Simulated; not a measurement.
**ZnGa2Te4 (I-4, No. 82; cell taken from a computed entry)**

Level of theory: HSE06 (plane waves, PAW).

Run with plane-wave cutoff 460 eV, 6×6×6 k mesh, Fermi–Dirac smearing 0.01 eV, scalar-relativistic PAW data made under PBE.

Cell: relaxed with PBEsol: a = 5.9279 Å, b = 5.9279 Å, c = 11.7837 Å, α = 90.00°, β = 90.00°, γ = 90.00°.

```yaml
band_gap: 1.65 eV (on the SCF k mesh)
smallest_direct_gap_on_the_k_points_sampled: 1.97 eV
```

Note: cell and atoms aren't relaxed at this level (largest force component 0.17 eV/Å, pressure 1.2 GPa); this cell isn't known to be the ambient phase, and symmetry holds it in the calculation.

Spin–orbit coupling is not included; with these elements it can move the gap by several tenths of an eV or more.

Computing time: around 30 core-minutes (rough).
